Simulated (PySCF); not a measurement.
Gas-phase reaction: 2 CH₃Si(OH)₃ + 2 H₃SiCCH ⇌ 4 SiH₂ + 3 CH₃COOH

Energies from PySCF, thermal terms from the rigid-rotor harmonic-oscillator model, ideal gas at 1 bar. † marks an energy on the PBE0/def2-TZVP geometry and frequencies; other levels use their own. CCSD(T) freezes the core. 6-31G* has spherical d functions here. All species are closed-shell singlets. B3LYP is the form with VWN-RPA correlation. No R ln 2 is added for the mirror-image form of CH₃Si(OH)₃. CH₃Si(OH)₃: computed as isolated molecules; such fragments, hydroxides, amides, oligomers or adducts are transient or little studied in the gas. CCSD(T) isn't extrapolated to the basis-set limit. The harmonic model lacks anharmonicity and excited electronic states, which grow with temperature; levels with a mode under 35 cm⁻¹ are left out. Internal rotation in CH₃Si(OH)₃, CH₃COOH is treated as a harmonic vibration of one conformer, which makes the entropy rough.

ΔH° and ΔS° at 298 K: B3LYP/6-31G* 1095 kJ, 448 J/K; B3LYP/def2-TZVP† 1291 kJ, 452 J/K; CCSD(T)/def2-SVP† 1112 kJ, 452 J/K; HF/def2-TZVP† 1325 kJ, 452 J/K.

### Question
With the heat capacities included, give log10 K (1 bar) at 500, 600, 1200, 1400, 2000 K from B3LYP/6-31G*, B3LYP/def2-TZVP†, CCSD(T)/def2-SVP†, HF/def2-TZVP†.

### Answer
| T (K) | B3LYP/6-31G* | B3LYP/def2-TZVP† | CCSD(T)/def2-SVP† | HF/def2-TZVP† |
|---|---|---|---|---|
| 500 | -91.4 | -111.5 | -92.9 | -115.1 |
| 600 | -72.6 | -89.3 | -73.8 | -92.3 |
| 1200 | -26.3 | -34.5 | -26.8 | -36.0 |
| 1400 | -19.8 | -26.9 | -20.2 | -28.1 |
| 2000 | -8.4 | -13.2 | -8.6 | -14.1 |
